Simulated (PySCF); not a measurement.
H3N, charge -1, doublet, at the geometry of the source list (a state made from the parent by changing its charge; the spin is typed, not shown lowest) (in this run its highest filled SCF level lies above zero, so its values depend strongly on the basis, on diffuse functions most of all); HF/aug-cc-pVDZ in PySCF.

A correct input:

Input for PySCF:
```python
from pyscf import gto, scf

mol = gto.M(
    atom='''
N     0.000900   -0.003900    0.275900
H    -0.581200   -0.742400   -0.100500
H    -0.353900    0.876100   -0.078500
H     0.934200   -0.129900   -0.096900
''',
    basis='aug-cc-pvdz',
    charge=-1,
    spin=1,
    verbose=3,
)

mf = scf.UHF(mol)
mf.kernel()
mf.analyze()
```

It converges to -56.16985 Eh.

Edit:
```diff
     atom='''
-N     0.000900   -0.003900    0.275900
-H    -0.581200   -0.742400   -0.100500
-H    -0.353900    0.876100   -0.078500
-H     0.934200   -0.129900   -0.096900
+N     0.00090000   -0.00390000    0.27590000
+H    -0.58120000   -0.74240000   -0.10050000
+H    -0.35390000    0.87610000   -0.07850000
+H     0,93420000   -0.12990000   -0.09690000
 ''',
```

### Question
What happens when this is run?

### Answer
A coordinate of atom 4 has a decimal comma. The run ends without an error, but with the wrong result: -56.03486 Eh against -56.16985 Eh for the correct input (84.7 kcal/mol). Signs: nuclear repulsion 7.64 Eh in place of 11.94 Eh.

Edit:
```diff
     charge=-1,
-    spin=1,
 )
```

### Question
Predict the outcome of the edited job.

### Answer
spin was left out for an open shell. The run stops with an error: `RuntimeError: Electron number 11 and spin 0 are not consistent`.

Edit:
```diff
     atom='''
-N     0.000900   -0.003900    0.275900
-H    -0.581200   -0.742400   -0.100500
-H    -0.353900    0.876100   -0.078500
-H     0.934200   -0.129900   -0.096900
+N     0.00090000   -0.00390000    0.27590000
+H    -0.58120000   -0.74240000   -0.10050000
+H    -0.35390000    0.87610000   -0.07850000
+H     0.93420000   -0.12990000
 ''',
```

### Question
What does the program do after this edit?

### Answer
The z coordinate of atom 4 was lost. The run stops with an error: `ValueError: Coordinates error in H     0.93420000   -0.12990000`.

Edit:
```diff
 mf = scf.UHF(mol)
+mf.max_cycle = 3
 mf.kernel()
```

### Question
What does the program do after this edit?

### Answer
max_cycle is too small for the SCF. The run doesn't converge: `SCF not converged.`.
